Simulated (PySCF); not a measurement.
Species: C5H8S.
Numbering: `[CH:1]1=[CH:2][S:3][CH2:4][CH2:5][CH2:6]1` (hydrogens: H7 on C1; H8 on C2; H9, H10 on C4; H11, H12 on C5; H13, H14 on C6)

The same species was optimised twice, with GFN2-xTB and with PBE0-D3(BJ)/def2-SVP (PySCF), and the same property calculations (PySCF, gas phase) were run on both structures.

| coordinate | GFN2-xTB | PBE0-D3(BJ)/def2-SVP | change |
| --- | --- | --- | --- |
| C1=C2 (Å) | 1.326 | 1.341 | +0.015 |
| S3–C4 (Å) | 1.823 | 1.816 | -0.007 |
| C4–C5 (Å) | 1.518 | 1.521 | +0.003 |
| C5–C6 (Å) | 1.527 | 1.525 | -0.002 |
| C1–C6 (Å) | 1.498 | 1.499 | +0.001 |
| C2–S3 (Å) | 1.749 | 1.750 | +0.001 |
| S3–C4–C5 (°) | 111.0 | 112.4 | +1.4 |
| C4–C5–C6 (°) | 111.1 | 112.5 | +1.4 |
| C1–C6–C5 (°) | 112.5 | 113.6 | +1.1 |
| C1–C2–S3 (°) | 126.4 | 126.8 | +0.4 |
| C2–S3–C4 (°) | 99.8 | 99.4 | -0.4 |
| C2–C1–C6 (°) | 125.7 | 125.4 | -0.3 |

Rotational constants: A = 4470, B = 3151, C = 1986 MHz (GFN2-xTB) against A = 4455, B = 3109, C = 1961 MHz (PBE0-D3(BJ)/def2-SVP). Point groups within 0.08 Å: C1 and C1. Atoms that the bonding makes alike are paired by their places after alignment.

On the GFN2-xTB structure: lowest singlet, TDDFT (eV) 5.22 [CAM-B3LYP/def2-SVPD]; isotropic polarisability (au) 76.3 [CAM-B3LYP/def2-SVPD]; HOMO (eV) -7.19 [CAM-B3LYP/def2-SVPD]; LUMO (eV) 1.13 [CAM-B3LYP/def2-SVPD]; dipole (D) 1.80 [CAM-B3LYP/def2-SVPD]; HOMO (eV) -5.95 [PBE0/pcSseg-1]; LUMO (eV) 0.37 [PBE0/pcSseg-1]; dipole (D) 1.79 [PBE0/pcSseg-1]; GIAO shielding of C1 (ppm) 62.0 [PBE0/pcSseg-1]; GIAO shielding of C2 (ppm) 56.7 [PBE0/pcSseg-1]; GIAO shielding of S3 (ppm) 486.5 [PBE0/pcSseg-1]; GIAO shielding of C4 (ppm) 154.1 [PBE0/pcSseg-1]; GIAO shielding of C5 (ppm) 162.0 [PBE0/pcSseg-1]; GIAO shielding of C6 (ppm) 158.6 [PBE0/pcSseg-1].

Problem. What do these properties become on the PBE0-D3(BJ)/def2-SVP structure?

Solution. 
```tsv
property	level	on GFN2-xTB	on PBE0-D3(BJ)/def2-SVP	change
lowest singlet, TDDFT (eV)	CAM-B3LYP/def2-SVPD	5.22	5.20	-0.02
isotropic polarisability (au)	CAM-B3LYP/def2-SVPD	76.3	77.4	+1.1
HOMO (eV)	CAM-B3LYP/def2-SVPD	-7.19	-7.18	+0.01
LUMO (eV)	CAM-B3LYP/def2-SVPD	1.13	1.11	-0.02
dipole (D)	CAM-B3LYP/def2-SVPD	1.80	1.78	-0.02
energy, GFN2-xTB geometry as zero (kcal/mol)	CAM-B3LYP/def2-SVPD	0.0	-0.6	-0.6
HOMO (eV)	PBE0/pcSseg-1	-5.95	-5.94	+0.01
LUMO (eV)	PBE0/pcSseg-1	0.37	0.32	-0.05
dipole (D)	PBE0/pcSseg-1	1.79	1.77	-0.02
energy, GFN2-xTB geometry as zero (kcal/mol)	PBE0/pcSseg-1	0.0	-0.5	-0.5
GIAO shielding of C1 (ppm)	PBE0/pcSseg-1	62.0	58.7	-3.3
GIAO shielding of C2 (ppm)	PBE0/pcSseg-1	56.7	53.3	-3.4
GIAO shielding of S3 (ppm)	PBE0/pcSseg-1	486.5	490.2	+3.7
GIAO shielding of C4 (ppm)	PBE0/pcSseg-1	154.1	154.0	-0.1
GIAO shielding of C5 (ppm)	PBE0/pcSseg-1	162.0	160.6	-1.4
GIAO shielding of C6 (ppm)	PBE0/pcSseg-1	158.6	158.3	-0.3
```

The heavy atoms differ by 0.023 Å rms after alignment (one structure mirrored). Among bonds between heavy atoms C1=C2 changes most (+0.015 Å). Changes are differences of the printed values. Neither structure is proved a minimum here.

Wall time of the runs with 14 atoms in the input: PBE0/pcSseg-1 NMR shielding (2 runs), 12 to 16 s each; TDDFT CAM-B3LYP/def2-SVPD (2 runs), 31 to 62 s each; PBE0-D3(BJ)/def2-SVP geometry optimisation, 46 s. They ran on one thread (processor not recorded). Each time covers all that its run computed.
